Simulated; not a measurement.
# ReRu3: from a trial structure to a relaxed crystal

These are results of an electronic-structure code, DFT PBE, scalar-relativistic, plane waves, PAW, not measurements. Cutoff 420 eV, Γ-centred k mesh, Gaussian smearing, no spin polarisation in the final step.

ReRu3 was placed on the BiF3 (D0_3) structure type (Fm-3m, No. 225), with Re in place of Bi, Ru in place of F, at a guessed volume.

```xyz
4
Lattice="0.0000 3.0934 3.0934 3.0934 0.0000 3.0934 3.0934 3.0934 0.0000" Properties=species:S:1:pos:R:3 pbc="T T T"
Re    0.0000    0.0000    0.0000
Ru    3.0934    3.0934    3.0934
Ru    1.5467    1.5467    1.5467
Ru    4.6401    4.6401    4.6401
```

Steps on the 6×6×6 mesh (4 atoms). 4 of 5 steps are shown, and the free energy counts from the last. Trial steps that were taken back and renewals of the plane-wave basis can be among the rows.

| step | ΔF (meV/atom) | V (Å³/atom) | P (GPa) |
| --- | --- | --- | --- |
| 1 | 9.1 | 14.80 | -7.41 |
| 2 | 27.9 | 13.78 | 15.01 |
| 3 | -0.1 | 14.45 | -0.65 |
| 5 | 0.0 | 14.42 | 0.04 |

A final relaxation ran on a 14×14×14 mesh. The relaxed crystal, Fm-3m (No. 225):

Space group Fm-3m (No. 225). a = 6.133 Å, b = 6.133 Å, c = 6.133 Å, α = 90.00°, β = 90.00°, γ = 90.00°
```json
{"atom": "Re", "site": "4a", "symmetry": "m-3m", "x": "0.0000", "y": "0.0000", "z": "0.0000"}
{"atom": "Ru", "site": "4b", "symmetry": "m-3m", "x": "0.5000", "y": "0.0000", "z": "0.0000"}
{"atom": "Ru", "site": "8c", "symmetry": "-43m", "x": "0.2500", "y": "0.7500", "z": "0.7500"}
```

For ReRu3, the volume per atom is 14.42 Å³. The density is 14.09 g/cm³. The energy over the elements is 0.53 eV/atom and the gap on the 14×14×14 mesh is 0 eV (a metal).

Formation energies are uncorrected and refer to the elements' standard structures at the same level.

The final run used a 14×14×14 mesh on its 4-atom cell and 0.10 eV smearing. The k mesh leaves about 4 meV/atom of noise in metals. Spin–orbit coupling is left out.

A structure relaxed within its symmetry needn't be a true minimum.

Cost: 3 runs of about 0.85 core-minutes in all, on Arm Neoverse V1 (shared hosts).